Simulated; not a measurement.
**C5H12S (butyl methyl sulfide) at B3LYP/6-31G(d) (Cartesian functions)**

Aim: the vertical ionisation energy of C5H12S (butyl methyl sulfide) at B3LYP/6-31G* (Cartesian functions), from 2 runs. 

Program for the calculation: unnamed code.

36 further runs of the same task are left out: 36 set aside as unsound or not needed. Runs told in other sessions of the task aren't counted.

### Step 1. The structure to begin with

C5H12S: 18 atoms, total charge 0, spin state singlet. SMILES: `CCCCSC`. The coordinates come from a PBE0-D4/def2-TZVP relaxation. This is one conformer, not always the lowest.

Some bond lengths: C1–C2 1.518 Å, C2–C3 1.519 Å, C3–C4 1.520 Å, C4–S5 1.807 Å, S5–C6 1.796 Å, C1–H7 1.094 Å, C1–H8 1.094 Å, C1–H9 1.092 Å, C2–H10 1.094 Å, C2–H11 1.097 Å, C3–H12 1.097 Å, C3–H13 1.096 Å, C4–H14 1.094 Å, C4–H15 1.094 Å, C6–H16 1.090 Å, C6–H17 1.091 Å. Some angles: C1–C2–C3 112.7°, C2–C3–C4 114.1°, C3–C4–S5 115.7°, C4–S5–C6 100.4°, C1–C2–H10 110.1°, C1–C2–H11 109.7°, C3–C2–H10 109.0°, C3–C2–H11 109.0°, C2–C1–H7 111.1°, C2–C1–H8 111.4°.

### Step 2. A single-point energy at B3LYP/6-31G(d) (Cartesian functions)

File run.yaml:

```yaml
basis:
  gaussian:
    orbitals: "6-31G*"
crystal:
  periodic: [false, false, false]
  atoms:
    - {symbol: C, position_ang: [1.055610, -0.480550, 2.329440]}
    - {symbol: C, position_ang: [1.168940, -0.245100, 0.833860]}
    - {symbol: C, position_ang: [-0.016890, -0.796250, 0.061620]}
    - {symbol: C, position_ang: [0.050040, -0.549800, -1.436940]}
    - {symbol: S, position_ang: [-0.003860, 1.182010, -1.948900]}
    - {symbol: C, position_ang: [-1.707260, 1.585930, -1.546440]}
    - {symbol: H, position_ang: [0.163220, 0.003200, 2.737010]}
    - {symbol: H, position_ang: [0.985000, -1.547380, 2.560830]}
    - {symbol: H, position_ang: [1.920660, -0.081950, 2.864070]}
    - {symbol: H, position_ang: [1.260600, 0.825700, 0.628330]}
    - {symbol: H, position_ang: [2.088100, -0.707590, 0.454690]}
    - {symbol: H, position_ang: [-0.086610, -1.879390, 0.223800]}
    - {symbol: H, position_ang: [-0.945540, -0.375800, 0.464140]}
    - {symbol: H, position_ang: [0.995160, -0.925740, -1.840160]}
    - {symbol: H, position_ang: [-0.752230, -1.082490, -1.955840]}
    - {symbol: H, position_ang: [-1.879100, 2.606020, -1.891400]}
    - {symbol: H, position_ang: [-1.895560, 1.548880, -0.472570]}
    - {symbol: H, position_ang: [-2.400270, 0.920270, -2.065500]}
hamiltonian:
  xc: {name: B3LYP}
accuracy: high
output: {orbitals: {seedname: orbitals}}
```

Launch:

```bash
$ dft run run.yaml --threads 1 --pin off --max-ram 3480MiB --events-out events.jsonl --progress --plain --runs-dir runs
```

Output:

```text
Warning: RAYON_NUM_THREADS=1 ignored (pool sized by the plan → 1); use --threads N
Functional definition: B3LYP
  name "B3LYP"
  parameter a0 = 0.2
  parameter ax = 0.72
  parameter ac = 0.81
  exchange = (1 - a0 - ax)*slater_x + ax*b88_x + a0*exact_x
  correlation = (1 - ac)*vwn_rpa_c + ac*lyp_c
2930 factors; integrals over basis functions are off by at most 8.8e-9 eV
mean field evaluation 1: about -16206.7197 eV, gradient 6.3e1 eV
mean field evaluation 2: about -16202.0610 eV, gradient 7.6e1 eV
mean field evaluation 4: about -16216.4403 eV, gradient 2.2e0 eV
mean field evaluation 8: about -16216.7254 eV, gradient 2.1e-1 eV
mean field evaluation 16: about -16216.7255 eV, gradient 1.4e-4 eV
mean field -16216.72549459 eV, -595.9536698349 hartree, gradient 3.5e-8 eV, S^2 0.000000; 0 other end points of the search recorded, 0 dependent functions left out
reference -16216.72553812 eV, -595.9536714346 hartree; 29, 29 occupied and 89, 89 virtual orbitals, 2930 factors
Total energy: -16216.72553812 eV, -595.9536714346 hartree
```

It took 19 s on 1 thread of Arm Neoverse V1, shared host; peak memory 0.54 GiB.

### Step 3. The doublet cation at the same level

File run.yaml:

```yaml
basis:
  gaussian: {orbitals: "6-31G*"}
crystal:
  periodic: [false, false, false]
  atoms:
    - symbol: C
      position_ang: [1.055610, -0.480550, 2.329440]
    - symbol: C
      position_ang: [1.168940, -0.245100, 0.833860]
    - symbol: C
      position_ang: [-0.016890, -0.796250, 0.061620]
    - symbol: C
      position_ang: [0.050040, -0.549800, -1.436940]
    - symbol: S
      position_ang: [-0.003860, 1.182010, -1.948900]
    - symbol: C
      position_ang: [-1.707260, 1.585930, -1.546440]
    - symbol: H
      position_ang: [0.163220, 0.003200, 2.737010]
    - symbol: H
      position_ang: [0.985000, -1.547380, 2.560830]
    - symbol: H
      position_ang: [1.920660, -0.081950, 2.864070]
    - symbol: H
      position_ang: [1.260600, 0.825700, 0.628330]
    - symbol: H
      position_ang: [2.088100, -0.707590, 0.454690]
    - symbol: H
      position_ang: [-0.086610, -1.879390, 0.223800]
    - symbol: H
      position_ang: [-0.945540, -0.375800, 0.464140]
    - symbol: H
      position_ang: [0.995160, -0.925740, -1.840160]
    - symbol: H
      position_ang: [-0.752230, -1.082490, -1.955840]
    - symbol: H
      position_ang: [-1.879100, 2.606020, -1.891400]
    - symbol: H
      position_ang: [-1.895560, 1.548880, -0.472570]
    - symbol: H
      position_ang: [-2.400270, 0.920270, -2.065500]
total_charge: 1
magnetization: {spin_polarized: true, initial_magnetization: 1}
hamiltonian: {xc: {name: B3LYP}}
accuracy: high
output: {orbitals: {seedname: orbitals}}
```

Launch:

```bash
$ dft run run.yaml --threads 1 --pin off --max-ram 3480MiB --events-out events.jsonl --progress --plain --runs-dir runs
```

Output, shortened:

```text
Warning: RAYON_NUM_THREADS=1 ignored (pool sized by the plan → 1); use --threads N
[... 7 set-up lines as earlier in the session ...]
2927 factors; integrals over basis functions are off by at most 8.8e-9 eV
mean field evaluation 1: about -16190.7511 eV, gradient 6.0e1 eV
mean field evaluation 2: about -16163.2968 eV, gradient 8.8e1 eV
mean field evaluation 4: about -16208.0633 eV, gradient 3.9e0 eV
mean field evaluation 8: about -16208.4150 eV, gradient 8.6e-1 eV
mean field evaluation 16: about -16208.4193 eV, gradient 1.3e-3 eV
mean field -16208.41933307 eV, -595.6484240291 hartree, gradient 8.1e-8 eV, S^2 0.753350; 0 other end points of the search recorded, 0 dependent functions left out
reference -16208.41937486 eV, -595.6484255649 hartree; 29, 28 occupied and 89, 90 virtual orbitals, 2927 factors
Total energy: -16208.41937486 eV, -595.6484255649 hartree
```

Run time: 34 s. Hardware: 1 thread of Arm Neoverse V1, shared host; peak memory 0.75 GiB.

### Step 4. What came out

At B3LYP/6-31G* (Cartesian functions):

| quantity | value |
| --- | --- |
| singlet C5H12S: total energy | -595.95367 Eh |
| singlet C5H12S: HOMO energy | -5.83 eV |
| singlet C5H12S: LUMO energy | 1.44 eV |
| singlet C5H12S: HOMO–LUMO gap | 7.27 eV |
| doublet cation: total energy | -595.64843 Eh |
| doublet cation: HOMO energy (highest over α and β) | -12.97 eV |
| doublet cation: LUMO energy (lowest over α and β) | -10.71 eV |
| doublet cation: ⟨S²⟩ | 0.753 |
| vertical ionisation energy (to the doublet cation) | 8.306 eV |

Removing an electron at fixed nuclei costs 8.31 eV (801 kJ/mol). The negative HOMO energy of the first species, 5.83 eV, lies 2.48 eV below that difference.
